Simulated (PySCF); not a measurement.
Telling isomers of C$_{4}$H$_{5}$F apart by NMR

- spin–spin couplings from B3LYP/pcJ-1 (spin–dipole term left out of most H,H and C,H couplings)
- geometry from PBE0-D3(BJ)/def2-SVP
- GIAO PBE0/pcSseg-1 shieldings
- run in PySCF 2.14.0 with density-fitted response routines
- non-relativistic, equivalent nuclei averaged, single conformer, in vacuum

Scale: $^{1}$H, $^{13}$C against TMS (reference shieldings calculated alike). Multiplet labels drop J under 1 Hz and among equivalent protons, and merge close values. Unscaled 3J(H,H) run several per cent high. Vicinal couplings that depend on rotamer populations or ring flexing (ring, CH–CH, X–H and H–F types) are those of the one conformer. One-bond C–F couplings are unscaled and too large by tens of Hz. Shifts are as computed. Against solution values, carbons near 30 ppm lie about +2 ppm off and those near 130 ppm about +5 ppm. Of 1211 compounds with measured shifts, 218 miss one by over three times the rms of a fit or turn the order of signals round; such compounds aren't used in these exercises. Across acyclic CH2–CH2 and CH–CH2 bonds, 3J(H,H) assumes equally populated rotamers.

(1) Tabulate the signals of `C=C1C[C@@H]1F`, `F[C@H]1[C@H]2C[C@@H]12`, `C#CCCF`, `C[C@@H]1C=C1F` and their relative energies.

(2) What is the quickest way to tell C#CCCF from C[C@@H]1C=C1F?

(3) What is the quickest way to tell C=C1C[C@@H]1F from C#CCCF?

(4) What is the quickest way to tell F[C@H]1[C@H]2C[C@@H]12 from C#CCCF?

Results:

(1) 
```json
{"SMILES": "C=C1C[C@@H]1F", "carbon types": "1×C 1×CH 2×CH2", "δC": "139.9, 118.7, 67.0, 14.3", "δH": "6.29 (m, 1H), 6.02 (m, 1H), 4.63 (m, 1H), 1.51 (m, 1H), 1.40 (m, 1H)", "E rel. (kcal/mol)": "1.3"}
{"SMILES": "F[C@H]1[C@H]2C[C@@H]12", "carbon types": "3×CH 1×CH2", "δC": "91.7, 26.3, 13.0", "δH": "5.09 (ddt, 1H), 1.93 (d, 1H), 1.90 (td, 2H), 1.63 (dt, 1H)", "E rel. (kcal/mol)": "0.1"}
{"SMILES": "C#CCCF", "carbon types": "1×C 1×CH 2×CH2", "δC": "82.1, 80.8, 76.9, 22.5", "δH": "4.38 (dt, 2H), 2.54 (tdd, 2H), 1.84 (t, 1H)", "E rel. (kcal/mol)": "0.0"}
{"SMILES": "C[C@@H]1C=C1F", "carbon types": "1×C 2×CH 1×CH3", "δC": "159.0, 81.1, 29.9, 24.4", "δH": "5.32 (dd, 1H), 2.47 (dqd, 1H), 1.25 (dd, 3H)", "E rel. (kcal/mol)": "16.7"}
```

Energies are electronic energies at PBE0/pcSseg-1 on these geometries, without zero-point or thermal terms, each for the one conformer computed, which needn't be the lowest.

(2) Both give the same number of carbon signals, but DEPT or the intensities differ. The first has an sp3 CH2 bonded to F at 82.1 ppm, the second a fully substituted alkene carbon (C) at 159.0 ppm. In the proton spectra the most deshielded non-exchanging signals are 4.38 (dt, J = 53.3, 8.7 Hz, 2H) and 5.32 (dd, J = 6.4, 2.6 Hz, 1H).

(3) Both give the same number of carbon signals, with the same numbers of each carbon type, so the positions decide. The first has a fully substituted alkene carbon (C) at 139.9 ppm, the second an alkyne carbon (C) at 80.8 ppm. Their most deshielded carbons lie at 139.9 and 82.1 ppm. In the proton spectra the most deshielded non-exchanging signals are 6.29 (m, 1H) and 4.38 (dt, J = 53.3, 8.7 Hz, 2H).

(4) Count the carbon signals: 3 against 4. The first has a three-membered-ring carbon (CH) at 13.0 ppm, the second an alkyne carbon (C) at 80.8 ppm. Their most deshielded carbons lie at 91.7 and 82.1 ppm. In the proton spectra the most deshielded non-exchanging signals are 5.09 (ddt, J = 83.2, 4.2, 2.5 Hz, 1H) and 4.38 (dt, J = 53.3, 8.7 Hz, 2H).

Wall-clock times with 10 atoms in the input: PBE0/pcSseg-1 NMR shielding (4 runs), 4.9 to 9.9 s each; B3LYP/pcJ-1 indirect spin-spin coupling (4 runs), 10 to 23 s each. They ran on one thread (processor not recorded). Each time covers all that its run computed.
